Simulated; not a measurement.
Input:

Input:
```yaml
crystal:
  periodic: [false, false, false]
  atoms:
    - {symbol: C, position_ang: [0.00475777, 1.17087239, -0.20055261]}
    - {symbol: O, position_ang: [0.00676578, 0.00281714, 0.58815258]}
    - {symbol: C, position_ang: [-0.00924088, -1.17273907, -0.18916610]}
    - {symbol: H, position_ang: [0.01767393, 2.02306383, 0.47733101]}
    - {symbol: H, position_ang: [0.88820494, 1.21755678, -0.85148048]}
    - {symbol: H, position_ang: [-0.89276548, 1.22829401, -0.83104462]}
    - {symbol: H, position_ang: [-0.00646616, -2.01839712, 0.49696657]}
    - {symbol: H, position_ang: [-0.90742261, -1.22555867, -0.81912250]}
    - {symbol: H, position_ang: [0.87354780, -1.23629589, -0.83955836]}
basis:
  gaussian:
    orbitals: def2-TZVPD
hamiltonian:
  xc: {name: revPBE}
output: {forces: true}
```

Which total energy does the run end on?

-155.03708 Eh (revPBE/def2-TZVPD). The basis has 168 functions.
